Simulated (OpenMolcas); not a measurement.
# C2H6Al (SMILES [CH3][Al][CH3]): a chain of runs

Wanted: the energy (ROHF/ANO-RCC-MB), then the energy (CASSCF(3,3)/ANO-RCC-VDZP), then an energy scan (CASPT2(3,3)/ANO-RCC-VDZP), then an energy scan (SC-NEVPT2(3,3)/ANO-RCC-VDZP), then the energy along one coordinate (MC-PDFT[tPBE](3,3)/ANO-RCC-VDZP) of C2H6Al. 

The results are computed with OpenMolcas 26.06.

### 1 The structure to begin with

C2H6Al has 9 atoms, charge 0, and is taken as a doublet. SMILES: `[CH3][Al][CH3]`. The coordinates come from a PBE0-D4/def2-TZVP relaxation.

Bond lengths: C1–Al2 1.972 Å, Al2–C3 1.969 Å, C1–H4 1.095 Å, C1–H5 1.095 Å, C1–H6 1.095 Å, C3–H7 1.097 Å, C3–H8 1.097 Å, C3–H9 1.091 Å. Some angles: C1–Al2–C3 118.6°, Al2–C1–H4 111.5°, Al2–C1–H5 111.1°, Al2–C1–H6 111.0°, Al2–C3–H7 109.3°, Al2–C3–H8 109.4°, Al2–C3–H9 114.5°, H4–C1–H5 108.3°, H4–C1–H6 108.2°, H5–C1–H6 106.6°.

### 2 A single-point energy at ROHF/ANO-RCC-MB (DKH2) (run 1)

The input, mol.xyz:

```xyz
9

C     -0.810700     1.130600    -0.941500
Al     0.731000     0.705500     0.211900
C      0.877300    -1.111400     0.957800
H     -1.467800     0.264500    -1.069000
H     -0.481900     1.460900    -1.931900
H     -1.401500     1.950000    -0.519700
H      0.915300    -1.838200     0.137400
H     -0.021800    -1.337900     1.543500
H      1.748700    -1.270300     1.594400
```

The input, step1.input:

```
* C2H6Al Hartree-Fock
&GATEWAY
Coord=mol.xyz
Basis=ANO-RCC-MB
Group=NoSym
&SEWARD
&SCF
UHF
Spin=2
PrOrbitals=0
&RASSCF
FileOrb=$Project.UnaOrb
Spin=2
Nactel=1 0 0
Inactive=15
Ras2=1
OutOrbitals=Canonical
OrbListing=Nothing
```

Run with:

```bash
export MOLCAS_MEM=1860
pymolcas step1.input > step1.log
```

Standard output, cut to the lines that bear on the results:

```text
--- Start Module: gateway ---
[...]
--- Stop Module: gateway /rc=_RC_ALL_IS_WELL_ ---
[...]
      Basis functions           25
[...]
--- Start Module: scf ---
[...]
       Convergence after  11 Iterations
[...]
::    Total SCF energy                               -321.4812997739
[...]
      Total spin, S                                     0.5006106614
[...]
--- Stop Module: scf /rc=_RC_ALL_IS_WELL_ ---
--- Start Module: rasscf ---
[...]
      Number of active orbitals                  1
[...]
      Spin quantum number                      0.5
[...]
      Active orbitals                            1
[...]
      Number of CSFs                             1
[...]
      Number of root(s) required                 1
[...]
      Convergence after  7 iterations
[...]
      printout of CI-coefficients larger than  0.05 for root  1
      energy=    -321.481082
      conf/sym  1     Coeff  Weight
             1  u   1.00000 1.00000
      Natural orbitals and occupation numbers for root  1
      sym 1:   1.000000
      ************************************************************************************************************************
      *                                                    Final results                                                     *
[...]
::    RASSCF root number  1 Total energy:   -321.48108244
[...]
      Total electronic charge=   31.000000
      Total            charge=   -0.000000
[...]
      Dipole Moment (debye):
      Origin of the operator (angstrom)=    0.3473    0.3242    0.0993
                   X=  4.2578E-01               Y=  4.6268E-01               Z=  1.1049E-01           Total=  6.3841E-01
      Quadrupole Moment (debye*angstrom):
[...]
--- Stop Module: rasscf /rc=_RC_ALL_IS_WELL_ ---
[...]
```

It took 2.3 s on 1 thread of Intel Xeon 6975P-C (Granite Rapids), shared host; peak memory 0.38 GiB.

### 3 The energy at CASSCF(3,3)/ANO-RCC-VDZP (DKH2, RICD fitting) (run 2)

mol.xyz is that of step 2.

The input, step2.input:

```
* C2H6Al CASSCF

&gateway
 coord=mol.xyz
 basis=ANO-RCC-MB
 group=NoSym

&seward

&rasscf
 fileorb=$CurrDir/step1.RasOrb
 alter=2
 1 13 15
 1 17 21
 spin=2
 nactel=3 0 0
 inactive=14
 ras2=3
 orblisting=Nothing
>>> COPY $Project.RunFile RUNFIL1
>>> COPY $Project.RasOrb INPORB

&gateway
 coord=mol.xyz
 basis=ANO-RCC-VDZP
 group=NoSym
 ricd

&seward
>>> COPY $Project.RunFile RUNFIL2

&expbas

&rasscf
 fileorb=$Project.ExpOrb
 spin=2
 nactel=3 0 0
 inactive=14
 ras2=3
 orblisting=Nothing
 orbappear=Compact
```

Run with:

```bash
export MOLCAS_MEM=1860
pymolcas step2.input > step2.log
```

Standard output, cut to the lines that bear on the results:

```text
--- Start Module: gateway ---
[...]
      Basis functions           25
[...]
      Number of active orbitals                  3
[...]
      Spin quantum number                      0.5
[...]
      Active orbitals                            3
[...]
      Number of CSFs                             8
[...]
      Number of root(s) required                 1
[...]
      Convergence after 13 iterations
[...]
      printout of CI-coefficients larger than  0.05 for root  1
      energy=    -321.495437
      conf/sym  111     Coeff  Weight
             1  2u0   0.99549 0.99100
             8  0u2   0.09347 0.00874
      Natural orbitals and occupation numbers for root  1
      sym 1:   1.982227   0.999833   0.017940
      ************************************************************************************************************************
      *                                                    Final results                                                     *
[...]
::    RASSCF root number  1 Total energy:   -321.49543666
[...]
      Basis functions           76
[...]
      Convergence after 16 iterations
[...]
::    RASSCF root number  1 Total energy:   -321.63135589
[...]
      Total electronic charge=   31.000000
      Total            charge=   -0.000000
[...]
```

It took 5.4 s on 1 thread of Intel Xeon 6975P-C (Granite Rapids), shared host; peak memory 0.38 GiB.

(Part 1 of 4 ends here.)
